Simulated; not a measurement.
SnS (Pnma, No. 62)

All values below come from r²SCAN-D4 (PAW).

Settings: plane-wave cutoff 560 eV, 8×8×4 k mesh (along the axes of the cell as run), Fermi–Dirac smearing 0.01 eV, scalar-relativistic PAW data made under PBE.

Cell: relaxed at this level.

For SnS (Pnma, No. 62), the equilibrium volume per atom is 25.60 Å³/atom. The band gap is 1.24 eV. The smallest direct gap on the k points sampled comes out as 1.61 eV and the Γ–Γ gap comes out as 1.78 eV.

Note: the relaxation could not lower the start's symmetry, so the cell can be a saddle point above a distorted one; the volume lies 5 % above that of the published cell.

Spin–orbit coupling is not included.

Static lattice: no zero-point or thermal effects.

It cost roughly 50 core-minutes of CPU time.
